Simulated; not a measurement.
Geometry (Å), basis def2-QZVPPD:
```xyz
3

N      0.00456     0.00186     0.14179
H     -0.02756     0.79955    -0.50646
H     -0.00436    -0.81259    -0.48603
```

Output of a run of the program:

```
Functional definition: HF
integrals: 0.23 GiB planned
748 factors; integrals over basis functions are off by at most 7.4e-4 eV
mean field: 0.25 GiB planned
mean field evaluation 1: about -1511.0913 eV, gradient 1.3e1 eV
mean field evaluation 2: about -1511.0927 eV, gradient 1.3e1 eV
mean field evaluation 4: about -1511.5745 eV, gradient 2.1e0 eV
mean field evaluation 8: about -1511.5924 eV, gradient 1.4e-3 eV
mean field evaluation 16: about -1511.5893 eV, gradient 6.4e-1 eV
mean field -1511.59239202 eV, -55.5499958124 hartree, gradient 4.3e-6 eV, S^2 0.000000; 0 other end points of the search recorded, 0 dependent functions left out
1 core orbitals not correlated
reference -1511.59239202 eV, -55.5499958124 hartree; 4, 4 occupied and 124, 124 virtual orbitals, 748 factors
second order -7.34894284 eV of doubles, -0.00000000 eV of singles
coupled cluster: 0.46 GiB planned
cycle   1  -7.15337964 eV  change    2.0e-1 eV  update   7.0e-2
cycle   2  -7.33063787 eV  change   -1.8e-1 eV  update   2.4e-2
cycle   3  -7.38630974 eV  change   -5.6e-2 eV  update   1.1e-2
cycle   4  -7.38320559 eV  change    3.1e-3 eV  update   3.2e-3
cycle   5  -7.38242759 eV  change    7.8e-4 eV  update   1.4e-3
cycle   6  -7.38256310 eV  change   -1.4e-4 eV  update   4.3e-4
cycle   7  -7.38229414 eV  change    2.7e-4 eV  update   1.5e-4
cycle   8  -7.38228065 eV  change    1.3e-5 eV  update   5.9e-5
cycle   9  -7.38228569 eV  change   -5.0e-6 eV  update   2.3e-5
cycle  10  -7.38227924 eV  change    6.5e-6 eV  update   9.3e-6
perturbative correction -0.33651080 eV, -0.0123665439 hartree
Total energy: -1519.31118205 eV, -55.8336561144 hartree
```

Write an input that produces this run.

This is not unique; one that fits is 
```yaml
crystal:
  periodic: [false, false, false]
  atoms:
    - {symbol: N, position_ang: [0.00456047, 0.00186225, 0.14178543]}
    - {symbol: H, position_ang: [-0.02755881, 0.79955398, -0.50646319]}
    - {symbol: H, position_ang: [-0.00436445, -0.81258975, -0.48603483]}
basis:
  gaussian:
    orbitals: def2-QZVPPD.json
total_charge: -1
magnetization: {spin_polarized: false}
correlation: {method: ccsd_t, electrons: outside_noble_gas}
``` A basis named .json is the Basis Set Exchange file of that set.

Keys are those of the program.
